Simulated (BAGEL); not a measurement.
**C2H5N (aziridine): NEVPT2(6,4)/def2-SVP (density fitting with svp-jkfit, 5 states averaged)**

Aim: the energy difference between two shapes of C2H5N (aziridine) at NEVPT2(6,4)/def2-SVP (density fitting with svp-jkfit, 5 states averaged), from 2 runs. 

Program for the calculation: BAGEL 1.2.2.

2 further runs of the same task are left out: 2 set aside as unsound or not needed.

### Step 1. The molecule

The species is C2H5N (8 atoms), meant as a singlet with charge 0. SMILES: `C1CN1`. The shape is that of a GFN2-xTB optimisation.

Bond lengths: C1–C2 1.477 Å, C1–N3 1.443 Å, C2–N3 1.444 Å, C1–H4 1.084 Å, C1–H5 1.081 Å, C2–H6 1.081 Å, C2–H7 1.084 Å, N3–H8 1.015 Å. Some angles: C1–C2–N3 59.2°, C2–C1–N3 59.2°, C1–N3–C2 61.5°, C1–C2–H6 119.0°, C1–C2–H7 118.9°, N3–C2–H6 114.6°, N3–C2–H7 119.8°, C2–C1–H4 118.9°, C2–C1–H5 119.0°, N3–C1–H4 119.8°.

### Step 2. A single-point energy at NEVPT2(6,4)/def2-SVP (density fitting with svp-jkfit, 5 states averaged)

input.json reads:

```json
{ "bagel" : [

{
  "title" : "molecule",
  "basis" : "svp",
  "df_basis" : "svp-jkfit",
  "angstrom" : false,
  "geometry" : [
    { "atom" : "C", "xyz" : [ -0.83208421,  0.69575936, -1.00626026 ] },
    { "atom" : "C", "xyz" : [  1.33329627,  0.06820022,  0.63942663 ] },
    { "atom" : "N", "xyz" : [ -1.19319197, -0.72671308,  1.29278054 ] },
    { "atom" : "H", "xyz" : [ -1.00174382, -0.24003301, -2.82109654 ] },
    { "atom" : "H", "xyz" : [ -1.59209426,  2.59236409, -0.96273987 ] },
    { "atom" : "H", "xyz" : [  2.10965245,  1.52028467,  1.85000408 ] },
    { "atom" : "H", "xyz" : [  2.70106114, -1.31383209, -0.00697309 ] },
    { "atom" : "H", "xyz" : [ -1.52489560, -2.59601126,  1.01487742 ] }
  ]
},
{ "title" : "hf" },
{ "title" : "nevpt2", "nstate" : 5, "nact" : 4, "nclosed" : 9, "maxiter" : 200, "natocc" : true, "ncore" : 3, "istate" : 0 }

]}
```

Started as:

```
BAGEL_NUM_THREADS=1 BAGEL input.json > input.out
```

The program printed:

```text
* using 1 threads per process

  ===============================================================
  ===============================================================

  *** Geometry ***

  { "atom" : "C", "xyz" : [     -0.832084,      0.695759,     -1.006260 ] },
  { "atom" : "C", "xyz" : [      1.333296,      0.068200,      0.639427 ] },
  { "atom" : "N", "xyz" : [     -1.193192,     -0.726713,      1.292781 ] },
  { "atom" : "H", "xyz" : [     -1.001744,     -0.240033,     -2.821097 ] },
  { "atom" : "H", "xyz" : [     -1.592094,      2.592364,     -0.962740 ] },
  { "atom" : "H", "xyz" : [      2.109652,      1.520285,      1.850004 ] },
  { "atom" : "H", "xyz" : [      2.701061,     -1.313832,     -0.006973 ] },
  { "atom" : "H", "xyz" : [     -1.524896,     -2.596011,      1.014877 ] },

  Number of auxiliary basis functions:      317

  Since a DF basis is specified, we compute 2- and 3-index integrals:
    o Being stored without compression. Storage requirement is 0.011 GB

  Number of basis functions:       67
  Number of electrons      :       24

    * METHOD: MOLECULE                             0.08

  *** RHF ***

  === Nuclear Repulsion ===
    76.8510214212

      * DIIS with orbital gradients will be used.

  === RHF iteration (svp) ===
      0       -132.83459795          0.01780448           0.02
      1       -132.92057458          0.00921436           0.02
      2       -132.94101297          0.00177855           0.02
      3       -132.94209250          0.00039182           0.02
      4       -132.94213634          0.00011188           0.02
      5       -132.94214321          0.00002984           0.02
      6       -132.94214412          0.00000690           0.02
      7       -132.94214417          0.00000191           0.02
      8       -132.94214417          0.00000034           0.02
      9       -132.94214417          0.00000011           0.02
     10       -132.94214417          0.00000002           0.02
     11       -132.94214417          0.00000001           0.02
    * SCF iteration converged.

    * Permanent dipole moment:
           (   -0.344356,     0.279530,     0.559994) a.u.

    * METHOD: HF                                   0.30

    * freezing 3 orbitals
  ---------------------------
      CASSCF calculation
  ---------------------------

    * nstate   :      5
    * nclosed  :      9
    * nact     :      4
    * nvirt    :     54
  === CASSCF iteration (svp) ===

    * Using the second-order algorithm

      0  0      -132.94224943     2.43e-02      0.01
      0  1      -132.60286938     0.00e+00      0.01
      0  2      -132.51596493     0.00e+00      0.01
      0  3      -132.50450861     0.00e+00      0.01
      0  4      -132.09352018     0.00e+00      0.01

      1  0      -132.91059048     1.29e-03      0.14
      1  1      -132.65235873     0.00e+00      0.14
      1  2      -132.55113565     0.00e+00      0.14
      1  3      -132.53820685     0.00e+00      0.14
      1  4      -132.22732014     0.00e+00      0.14

      2  0      -132.91003324     2.47e-04      0.13
      2  1      -132.65371901     0.00e+00      0.13
      2  2      -132.55306206     0.00e+00      0.13
      2  3      -132.53732472     0.00e+00      0.13
      2  4      -132.22959921     0.00e+00      0.13

      3  0      -132.91002861     9.16e-05      0.12
      3  1      -132.65372470     0.00e+00      0.12
      3  2      -132.55313165     0.00e+00      0.12
      3  3      -132.53713498     0.00e+00      0.12
      3  4      -132.22985506     0.00e+00      0.12

      4  0      -132.91002302     3.21e-05      0.12
      4  1      -132.65372390     0.00e+00      0.12
      4  2      -132.55316036     0.00e+00      0.12
[... 37 lines of this table left out ...]
     10  4      -132.22993496     0.00e+00      0.11

     11  0      -132.91002027     2.03e-08      0.10
     11  1      -132.65372148     0.00e+00      0.10
     11  2      -132.55317570     0.00e+00      0.10
     11  3      -132.53704104     0.00e+00      0.10
     11  4      -132.22993499     0.00e+00      0.10

     12  0      -132.91002027     7.08e-09      0.09
     12  1      -132.65372148     0.00e+00      0.09
     12  2      -132.55317571     0.00e+00      0.09
     12  3      -132.53704102     0.00e+00      0.09
     12  4      -132.22993500     0.00e+00      0.09

    * Second-order optimization converged. *

     guess   0:   closed 111.                 open ....
     guess   1:   closed 11..                 open ..11
     guess   2:   closed .11.                 open 1..1
     guess   3:   closed 1.1.                 open .1.1
     guess   4:   closed 11.1                 open ....

  === FCI iteration ===

      0  0      -132.90989432     2.69e-03      0.00
      0  1      -132.65370835     7.06e-04      0.00
      0  2      -132.55316816     4.64e-04      0.00
      0  3      -132.53702380     7.70e-04      0.00
      0  4      -132.18486942     2.47e-02      0.00

      1  0 *    -132.91002027     9.67e-13      0.00
      1  1 *    -132.65372148     3.33e-13      0.00
      1  2 *    -132.55317571     3.67e-14      0.00
      1  3 *    -132.53704102     3.09e-13      0.00
      1  4 *    -132.22993500     2.58e-11      0.00

     * ci vector, state   0, <S^2> = -0.0000
       222.     0.9987658731

     * ci vector, state   1, <S^2> = -0.0000
       22ab    -0.6696202076
       22ba    -0.6696202076
       2a2b     0.2249488183
       2b2a     0.2249488183

     * ci vector, state   2, <S^2> = 0.0000
       b22a    -0.7071006929
       a22b    -0.7071006929

     * ci vector, state   3, <S^2> = 0.0000
       2a2b    -0.6698813108
       2b2a    -0.6698813108
       22ab    -0.2257009009
       22ba    -0.2257009009

     * ci vector, state   4, <S^2> = -0.0000
       22.2     0.9072240414
       2.22    -0.4183432033

  === DF-NEVPT2 calculation ===

    * 3-index integral transformation done
    * assembly done

      NEVPT2 state 0 correlation energy:   -0.4824140991      0.06

          (+0)     -0.1565091885
          (+0)'    -0.0326967197
          (+1)     -0.0096268140
          (+1)'    -0.0034742194
          (+2)     -0.0006241731
          (-1)     -0.1730073343
          (-1)'    -0.0231706503
          (-2)     -0.0833049997

      NEVPT2 state 0 total energy:       -133.3924343667

    * METHOD: NEVPT2                               1.58

  ===============================================================
```

Run time: 2.1 s. Hardware: 1 thread of Arm Neoverse V2, shared host; peak memory 0.082 GiB.

### Step 3. The distorted shape, same level

input.json reads:

```json
{ "bagel" : [

{
  "title" : "molecule",
  "basis" : "svp",
  "df_basis" : "svp-jkfit",
  "geometry" : [
    { "atom" : "C", "xyz" : [    -0.92195391,     0.88370586,    -1.01158929 ] },
    { "atom" : "C", "xyz" : [     1.40542333,     0.23090375,     0.47662483 ] },
    { "atom" : "N", "xyz" : [    -1.35029813,    -0.53666899,     1.13069684 ] },
    { "atom" : "H", "xyz" : [    -0.85446990,    -0.46068499,    -2.89542892 ] },
    { "atom" : "H", "xyz" : [    -1.53498107,     2.75961997,    -0.85796023 ] },
    { "atom" : "H", "xyz" : [     2.04028438,     1.71302917,     1.41624957 ] },
    { "atom" : "H", "xyz" : [     2.49169460,    -1.19240396,     0.03275273 ] },
    { "atom" : "H", "xyz" : [    -1.53132823,    -2.55659158,     1.12370296 ] }
  ]
},

{
  "title" : "hf"
},

{
  "title" : "nevpt2",
  "nstate" : 5,
  "nact" : 4,
  "nclosed" : 9,
  "maxiter" : 200,
  "natocc" : true,
  "ncore" : 3,
  "istate" : 0
}

]}
```

Started as:

```
BAGEL_NUM_THREADS=1 BAGEL input.json > input.out
```

The program printed:

```text
* using 1 threads per process

  ===============================================================
  ===============================================================

  *** Geometry ***

  { "atom" : "C", "xyz" : [     -0.921954,      0.883706,     -1.011589 ] },
  { "atom" : "C", "xyz" : [      1.405423,      0.230904,      0.476625 ] },
  { "atom" : "N", "xyz" : [     -1.350298,     -0.536669,      1.130697 ] },
  { "atom" : "H", "xyz" : [     -0.854470,     -0.460685,     -2.895429 ] },
  { "atom" : "H", "xyz" : [     -1.534981,      2.759620,     -0.857960 ] },
  { "atom" : "H", "xyz" : [      2.040284,      1.713029,      1.416250 ] },
  { "atom" : "H", "xyz" : [      2.491695,     -1.192404,      0.032753 ] },
  { "atom" : "H", "xyz" : [     -1.531328,     -2.556592,      1.123703 ] },

  Number of auxiliary basis functions:      317

  Since a DF basis is specified, we compute 2- and 3-index integrals:
    o Being stored without compression. Storage requirement is 0.011 GB

  Number of basis functions:       67
  Number of electrons      :       24

    * METHOD: MOLECULE                             0.08

  *** RHF ***

  === Nuclear Repulsion ===
    76.6451944843

      * DIIS with orbital gradients will be used.

  === RHF iteration (svp) ===
      0       -132.77511423          0.01801963           0.02
      1       -132.86349436          0.00903322           0.02
      2       -132.88335386          0.00194475           0.02
      3       -132.88460552          0.00052564           0.02
      4       -132.88469138          0.00013922           0.02
      5       -132.88470328          0.00004046           0.02
      6       -132.88470519          0.00001040           0.02
      7       -132.88470532          0.00000372           0.02
      8       -132.88470533          0.00000103           0.02
      9       -132.88470533          0.00000035           0.02
     10       -132.88470533          0.00000013           0.02
     11       -132.88470533          0.00000004           0.02
     12       -132.88470533          0.00000002           0.02
     13       -132.88470533          0.00000001           0.02
    * SCF iteration converged.

    * Permanent dipole moment:
           (   -0.375984,     0.265568,     0.467689) a.u.

    * METHOD: HF                                   0.33

    * freezing 3 orbitals
  ---------------------------
      CASSCF calculation
  ---------------------------

    * nstate   :      5
    * nclosed  :      9
    * nact     :      4
    * nvirt    :     54
  === CASSCF iteration (svp) ===

    * Using the second-order algorithm

      0  0      -132.88492764     2.25e-02      0.01
      0  1      -132.57690251     0.00e+00      0.01
      0  2      -132.53014885     0.00e+00      0.01
      0  3      -132.44045158     0.00e+00      0.01
      0  4      -132.12589930     0.00e+00      0.01

      1  0      -132.85717630     1.37e-03      0.14
      1  1      -132.62063941     0.00e+00      0.14
      1  2      -132.55631249     0.00e+00      0.14
      1  3      -132.47217766     0.00e+00      0.14
      1  4      -132.24975118     0.00e+00      0.14

      2  0      -132.85640923     2.45e-04      0.14
      2  1      -132.62174328     0.00e+00      0.14
      2  2      -132.55730058     0.00e+00      0.14
      2  3      -132.47345695     0.00e+00      0.14
[... 59 lines of this table left out ...]
     12  3      -132.47323655     0.00e+00      0.12
     12  4      -132.25198443     0.00e+00      0.12

     13  0      -132.85626549     5.69e-09      0.11
     13  1      -132.62176537     0.00e+00      0.11
     13  2      -132.55727461     0.00e+00      0.11
     13  3      -132.47323654     0.00e+00      0.11
     13  4      -132.25198444     0.00e+00      0.11

    * Second-order optimization converged. *

     guess   0:   closed 111.                 open ....
     guess   1:   closed 11..                 open ..11
     guess   2:   closed 1.1.                 open .1.1
     guess   3:   closed .11.                 open 1..1
     guess   4:   closed 11.1                 open ....

  === FCI iteration ===

      0  0      -132.85603756     3.39e-03      0.00
      0  1      -132.62158465     2.54e-03      0.00
      0  2      -132.55713542     2.11e-03      0.00
      0  3      -132.47289553     2.95e-03      0.00
      0  4      -132.19572817     2.51e-02      0.00

      1  0 *    -132.85626549     5.28e-16      0.00
      1  1 *    -132.62176537     4.58e-15      0.00
      1  2 *    -132.55727461     3.51e-15      0.00
      1  3 *    -132.47323654     2.33e-15      0.00
      1  4 *    -132.25198444     5.88e-15      0.00

     * ci vector, state   0, <S^2> = 0.0000
       222.     0.9983784531

     * ci vector, state   1, <S^2> = -0.0000
       22ab    -0.6698507163
       22ba    -0.6698507163
       2a2b    -0.2223589140
       2b2a    -0.2223589140

     * ci vector, state   2, <S^2> = -0.0000
       2a2b    -0.5678011658
       2b2a    -0.5678011658
       a22b     0.3829821407
       b22a     0.3829821407
       22ab     0.1751302095
       22ba     0.1751302095

     * ci vector, state   3, <S^2> = -0.0000
       a22b    -0.5935085874
       b22a    -0.5935085874
       2a2b    -0.3570098724
       2b2a    -0.3570098724
       22ab     0.1394002971
       22ba     0.1394002971

     * ci vector, state   4, <S^2> = -0.0000
       22.2     0.8589128558
       2.22    -0.5106855749

  === DF-NEVPT2 calculation ===

    * 3-index integral transformation done
    * assembly done

      NEVPT2 state 0 correlation energy:   -0.4804577384      0.06

          (+0)     -0.1535144868
          (+0)'    -0.0329655104
          (+1)     -0.0113398780
          (+1)'    -0.0034621120
          (+2)     -0.0008638997
          (-1)     -0.1757197933
          (-1)'    -0.0208194425
          (-2)     -0.0817726157

      NEVPT2 state 0 total energy:       -133.3367232286

    * METHOD: NEVPT2                               1.88

  ===============================================================
```

It took 2.5 s on 1 thread of Arm Neoverse V2, shared host; peak memory 0.082 GiB.

### Step 4. Summary of results

At NEVPT2(6,4)/def2-SVP (density fitting with svp-jkfit, 5 states averaged), 3 core orbitals frozen:

```
                              quantity          value
         first shape: energy of root 0  -133.39243 Eh
     distorted shape: energy of root 0  -133.33672 Eh
energy change with the atoms displaced       1.516 eV
```

What this shows: With the atoms displaced the energy rises by 1.52 eV (35 kcal/mol). The first shape isn't relaxed at this level, so the change isn't measured from a minimum.
